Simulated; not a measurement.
Input for the program: U-CCSD(T)/cc-pVDZ on BH, a point of a bond scan (R = 1.665 Å).

Input:
```yaml
crystal:
  periodic: [false, false, false]
  atoms:
    - {symbol: B, position_ang: [-0.00000000, -0.00000000, -0.20550988]}
    - {symbol: H, position_ang: [0.00000000, 0.00000000, 1.45912015]}
basis:
  gaussian:
    orbitals: cc-pVDZ
correlation: {method: ccsd_t, electrons: outside_noble_gas}
scf: {omitted_lower_state_checks: [cluster_reference]}
magnetization: {spin_polarized: true, initial_magnetization: 0}
```

Output:

```
WARN dft: RAYON_NUM_THREADS=1 ignored (pool sized by the plan → 1); use --threads N
Functional definition: HF
these checks for a lower state are left out or cut short: cluster_reference
integrals: 0.00 GiB planned
177 factors; integrals over basis functions are off by at most 1.8e-3 eV
mean field: 0.04 GiB planned
mean field evaluation 1: about -682.0531 eV, gradient 6.1e0 eV
mean field evaluation 2: about -682.0530 eV, gradient 6.1e0 eV
mean field evaluation 4: about -682.6613 eV, gradient 6.4e-1 eV
mean field evaluation 8: about -682.6690 eV, gradient 6.4e-5 eV
mean field evaluation 16: about -682.7529 eV, gradient 9.3e-3 eV
mean field evaluation 32: about -682.7502 eV, gradient 2.1e-1 eV
mean field -682.75295384 eV, -25.0907082672 hartree, gradient 1.0e-6 eV, S^2 0.344296; 6 other end points of the search recorded, 0 dependent functions left out
1 core orbitals not correlated
reference -682.75295384 eV, -25.0907082672 hartree; 2, 2 occupied and 16, 16 virtual orbitals, 177 factors
second order -1.50127504 eV of doubles, -0.00000000 eV of singles
coupled cluster: 0.04 GiB planned
cycle   1  -1.93027224 eV  change   -4.3e-1 eV  update   7.2e-2
cycle   2  -2.22926258 eV  change   -3.0e-1 eV  update   4.7e-2
cycle   3  -2.33388720 eV  change   -1.0e-1 eV  update   3.3e-2
cycle   4  -2.44467871 eV  change   -1.1e-1 eV  update   2.4e-2
cycle   5  -2.47300357 eV  change   -2.8e-2 eV  update   1.4e-2
cycle   6  -2.50096001 eV  change   -2.8e-2 eV  update   6.1e-3
cycle   7  -2.50365315 eV  change   -2.7e-3 eV  update   2.8e-3
cycle   8  -2.50054244 eV  change    3.1e-3 eV  update   1.0e-3
cycle   9  -2.50272112 eV  change   -2.2e-3 eV  update   4.2e-4
cycle  10  -2.50146623 eV  change    1.3e-3 eV  update   1.7e-4
cycle  11  -2.50170025 eV  change   -2.3e-4 eV  update   6.9e-5
cycle  12  -2.50174353 eV  change   -4.3e-5 eV  update   2.6e-5
cycle  13  -2.50172885 eV  change    1.5e-5 eV  update   8.1e-6
cycle  14  -2.50173483 eV  change   -6.0e-6 eV  update   2.6e-6
cycle  15  -2.50173277 eV  change    2.1e-6 eV  update   7.3e-7
coupled cluster: 0.04 GiB planned
perturbative correction -0.05227199 eV, -0.0019209600 hartree
Total energy: -685.30695860 eV, -25.1845662108 hartree
Checks for a lower state left out: cluster_reference
```

Self-consistency was reached. Its determinant has ⟨S²⟩ = 0.34, a mixture of spin states.

Cost: around 0.5 core-seconds (rough).
